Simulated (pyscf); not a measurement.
# Four-centre exchange: `[F][C]([F])([SiH3])[O][SiH3]` + `[FH]` → `[F][SiH3]` + `[F][CH]([F])[O][SiH3]`

Gas phase, singlet surface, charge 0. Bonds broken: Si1–C2, F13–H14. Bonds formed: Si1–F13, C2–H14. Structures and frequencies: ωB97X-D3(BJ)/def2-SVP in PySCF.

Transition state (Å):

```xyz
14

Si    -0.1830     2.4268     1.2226
C     -0.5836     0.2062     0.7836
F     -0.7361    -0.0718     2.1131
F     -1.8477     0.0967     0.2523
O      0.2050    -0.7623     0.2258
Si    -0.3451    -2.3450    -0.1072
H     -1.6195     2.3618     1.5880
H      0.7853     2.0601     2.2778
H      0.0435     3.8485     0.8312
H      0.8961    -3.1461    -0.2363
H     -1.1011    -2.3588    -1.3861
H     -1.1920    -2.8418     1.0067
F      0.6839     2.0201    -0.4778
H      0.2689     1.1253    -0.1005
```

One imaginary mode, 955i cm⁻¹; descent along it reached the two sides named, in the forms told below.

| bond | change | reactant side (Å) | saddle | product side |
|---|---|---|---|---|
| Si1–C2 | breaks | 1.937 | 2.299 | 3.8 |
| F13–H14 | breaks | 0.938 | 1.056 | 2.275 |
| Si1–F13 | forms | 3.0 | 1.951 | 1.638 |
| C2–H14 | forms | 2.555 | 1.534 | 1.099 |

Electronic energies relative to the separated reactants (kcal/mol):

```tsv
level	barrier	reaction energy	reverse barrier
ωB97X-D3(BJ)/def2-TZVP	43.7	-37.8	81.4
PBE/def2-TZVP	36.5	-36.9	73.4
r²SCAN/def2-TZVP	38.4	-39.3	77.8
B3LYP-D3(BJ)/def2-TZVP	42.8	-39.0	81.8
PBE0-D3(BJ)/def2-TZVP	40.9	-37.2	78.0
M06-2X/def2-TZVP	42.6	-40.3	82.9
ωB97M-D3(BJ)/def2-TZVP	42.0	-38.9	81.0
HF/def2-TZVP	63.1	-46.5	109.7
```

With ωB97M-D3(BJ)/def2-TZVP energies and thermal terms (ideal gas, 1 atm, RRHO with modes under 100 cm⁻¹ raised to 100, one conformer, R ln 2 for chiral ones without a mode under 150 cm⁻¹), in kcal/mol:

| T (K) | ΔH‡ | ΔG‡ | ΔH | ΔG |
|---|---|---|---|---|
| 298 | 41.0 | 51.5 | -37.1 | -38.3 |
| 600 | 40.8 | 62.2 | -38.6 | -38.8 |
| 900 | 40.9 | 73.0 | -39.5 | -38.7 |
| 1200 | 41.3 | 83.6 | -40.1 | -38.3 |

On the reactant side the descent ends in a complex, 6.5 kcal/mol under the separated species and 50.1 kcal/mol under the saddle at ωB97X-D3(BJ)/def2-TZVP. The same reactants have a lower exit, to HO–C(F)(F)–SiH₃ + F–SiH₃ (barrier +20.9 kcal/mol at ωB97M-D3(BJ), against +42.0 kcal/mol here). F–C(F)(SiH₃)–O–SiH₃ lies 79.3 kcal/mol over its isomer F–CH₂–SiH₂–O–SiH₂–F (electronic energy, ωB97M-D3(BJ)). One saddle was located; it need not be the lowest between these sides.
